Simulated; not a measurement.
## Molecular dynamics of CHO₃

input.yaml

```yaml
crystal:
  periodic: [false, false, false]
  atoms:
    - { symbol: O, position_ang: [0.814578, -1.218484, 0.822921] }
    - { symbol: C, position_ang: [0.047401, -0.353356, 0.155845] }
    - { symbol: O, position_ang: [-1.161611, -0.770859, -0.214919] }
    - { symbol: O, position_ang: [0.553962, 0.964597, -0.125673] }
    - { symbol: H, position_ang: [-0.254329, 1.378102, -0.638175] }
magnetization:
  spin_polarized: true
  initial_magnetization: 1
basis:
  gaussian: { orbitals: STO-3G }
hamiltonian:
  xc: revpbe
md:
  timestep: 0.5
  n_steps: 266
  ensemble: nve
  temperature: 500.0
  initial_velocities: maxwell_boltzmann
  seed: 133938
```

Command:

```bash
$ dft run input.yaml --threads 1 --pin off --max-ram 2048MiB --backend cpu --events-out ev --progress --plain --runs-dir out
```

It starts from a relaxed structure.

Output, in part (one step line in 9, the closing report, with atoms numbered from 0):

```
md step     0: t =     0.00 fs  T =   500.0 K  F+E_penalty+E_count = -7093.37232409 eV  E_kin = 0.193890 eV  conserved = -7093.17843409 eV  (121 SCF iters)
md step     9: t =     4.50 fs  T =   190.0 K  F+E_penalty+E_count = -7093.25146439 eV  E_kin = 0.073675 eV  conserved = -7093.17778925 eV  (33 SCF iters)
md step    18: t =     9.00 fs  T =   297.3 K  F+E_penalty+E_count = -7093.29324436 eV  E_kin = 0.115302 eV  conserved = -7093.17794207 eV  (34 SCF iters)
md step    27: t =    13.50 fs  T =   359.9 K  F+E_penalty+E_count = -7093.31772859 eV  E_kin = 0.139576 eV  conserved = -7093.17815279 eV  (33 SCF iters)
md step    36: t =    18.00 fs  T =   163.2 K  F+E_penalty+E_count = -7093.24078445 eV  E_kin = 0.063296 eV  conserved = -7093.17748825 eV  (34 SCF iters)
md step    45: t =    22.50 fs  T =   423.8 K  F+E_penalty+E_count = -7093.34255765 eV  E_kin = 0.164343 eV  conserved = -7093.17821503 eV  (32 SCF iters)
md step    54: t =    27.00 fs  T =   153.3 K  F+E_penalty+E_count = -7093.23669143 eV  E_kin = 0.059464 eV  conserved = -7093.17722741 eV  (26 SCF iters)
md step    63: t =    31.50 fs  T =   248.0 K  F+E_penalty+E_count = -7093.27360043 eV  E_kin = 0.096153 eV  conserved = -7093.17744710 eV  (32 SCF iters)
md step    72: t =    36.00 fs  T =   300.9 K  F+E_penalty+E_count = -7093.29384461 eV  E_kin = 0.116695 eV  conserved = -7093.17714971 eV  (33 SCF iters)
md step    81: t =    40.50 fs  T =   108.7 K  F+E_penalty+E_count = -7093.21886679 eV  E_kin = 0.042158 eV  conserved = -7093.17670889 eV  (26 SCF iters)
md step    90: t =    45.00 fs  T =   240.6 K  F+E_penalty+E_count = -7093.27027642 eV  E_kin = 0.093287 eV  conserved = -7093.17698955 eV  (32 SCF iters)
md step    99: t =    49.50 fs  T =   148.5 K  F+E_penalty+E_count = -7093.23423557 eV  E_kin = 0.057585 eV  conserved = -7093.17665056 eV  (27 SCF iters)
md step   108: t =    54.00 fs  T =   166.5 K  F+E_penalty+E_count = -7093.24139818 eV  E_kin = 0.064562 eV  conserved = -7093.17683634 eV  (33 SCF iters)
md step   117: t =    58.50 fs  T =   295.2 K  F+E_penalty+E_count = -7093.29147081 eV  E_kin = 0.114463 eV  conserved = -7093.17700803 eV  (32 SCF iters)
md step   126: t =    63.00 fs  T =   119.4 K  F+E_penalty+E_count = -7093.22314392 eV  E_kin = 0.046313 eV  conserved = -7093.17683090 eV  (32 SCF iters)
md step   135: t =    67.50 fs  T =   277.9 K  F+E_penalty+E_count = -7093.28509845 eV  E_kin = 0.107764 eV  conserved = -7093.17733489 eV  (32 SCF iters)
md step   144: t =    72.00 fs  T =   207.0 K  F+E_penalty+E_count = -7093.25738470 eV  E_kin = 0.080271 eV  conserved = -7093.17711333 eV  (32 SCF iters)
md step   153: t =    76.50 fs  T =   309.1 K  F+E_penalty+E_count = -7093.29766565 eV  E_kin = 0.119871 eV  conserved = -7093.17779495 eV  (33 SCF iters)
md step   162: t =    81.00 fs  T =   263.4 K  F+E_penalty+E_count = -7093.27976214 eV  E_kin = 0.102145 eV  conserved = -7093.17761750 eV  (33 SCF iters)
md step   171: t =    85.50 fs  T =   198.6 K  F+E_penalty+E_count = -7093.25495055 eV  E_kin = 0.077012 eV  conserved = -7093.17793828 eV  (34 SCF iters)
md step   180: t =    90.00 fs  T =   385.7 K  F+E_penalty+E_count = -7093.32762556 eV  E_kin = 0.149576 eV  conserved = -7093.17804949 eV  (33 SCF iters)
md step   189: t =    94.50 fs  T =   281.5 K  F+E_penalty+E_count = -7093.28720722 eV  E_kin = 0.109161 eV  conserved = -7093.17804649 eV  (32 SCF iters)
md step   198: t =    99.00 fs  T =   308.5 K  F+E_penalty+E_count = -7093.29768757 eV  E_kin = 0.119611 eV  conserved = -7093.17807640 eV  (32 SCF iters)
md step   207: t =   103.50 fs  T =   332.1 K  F+E_penalty+E_count = -7093.30683308 eV  E_kin = 0.128786 eV  conserved = -7093.17804722 eV  (32 SCF iters)
md step   216: t =   108.00 fs  T =   237.8 K  F+E_penalty+E_count = -7093.27015747 eV  E_kin = 0.092209 eV  conserved = -7093.17794878 eV  (33 SCF iters)
md step   225: t =   112.50 fs  T =   420.8 K  F+E_penalty+E_count = -7093.34106152 eV  E_kin = 0.163169 eV  conserved = -7093.17789253 eV  (32 SCF iters)
md step   234: t =   117.00 fs  T =   160.4 K  F+E_penalty+E_count = -7093.23990083 eV  E_kin = 0.062206 eV  conserved = -7093.17769492 eV  (32 SCF iters)
md step   243: t =   121.50 fs  T =   205.6 K  F+E_penalty+E_count = -7093.25699971 eV  E_kin = 0.079720 eV  conserved = -7093.17728010 eV  (33 SCF iters)
md step   252: t =   126.00 fs  T =   345.0 K  F+E_penalty+E_count = -7093.31136975 eV  E_kin = 0.133800 eV  conserved = -7093.17756974 eV  (32 SCF iters)
md step   261: t =   130.50 fs  T =    79.3 K  F+E_penalty+E_count = -7093.20752545 eV  E_kin = 0.030744 eV  conserved = -7093.17678155 eV  (26 SCF iters)
md step   266: t =   133.00 fs  T =   274.8 K  F+E_penalty+E_count = -7093.28443498 eV  E_kin = 0.106575 eV  conserved = -7093.17785951 eV  (87 SCF iters)
Total energy: -7093.28444776 eV, -260.6733954544 hartree
Atom 0 at     0.804427    -1.202625     0.812210 Å, force     1.231922    -1.567609     1.135623 eV/Å
Atom 1 at     0.045098    -0.382504     0.157145 Å, force     0.580627     2.644591    -0.641001 eV/Å
Atom 2 at    -1.151962    -0.762915    -0.210095 Å, force    -1.448281    -0.548598    -0.475838 eV/Å
Atom 3 at     0.554652     0.966219    -0.118787 Å, force     0.344936    -1.038319     0.500789 eV/Å
Atom 4 at    -0.229857     1.321882    -0.669529 Å, force    -0.709203     0.509935    -0.519573 eV/Å
Dipole moment:    -0.132591     0.255008    -0.176350 e Å
```

All steps were run. The conserved energy stayed within 0.39 meV per atom of its start (net change 0.11 meV per atom), so the integration is sound. The temperature averaged 0.49 of the 500 K drawn at the start: a run that starts near a minimum puts about half its kinetic energy into the potential. A run of 0.13 ps of so small a system gives no equilibrium averages. Limits of this set-up: minimal basis.

The same pairs are bonded in the first frame and the last. Pairs count as bonded within 1.25 times the sum of covalent radii (0.12 Å more for H–H).

Last frame:

```xyz
5
Properties=species:S:1:pos:R:3
O 0.804 -1.203 0.812
C 0.045 -0.383 0.157
O -1.152 -0.763 -0.210
O 0.555 0.966 -0.119
H -0.230 1.322 -0.669
```

Time of the run: 3.7 min on 1 thread of Arm Neoverse V2 (shared host), peak memory 0.087 GiB.
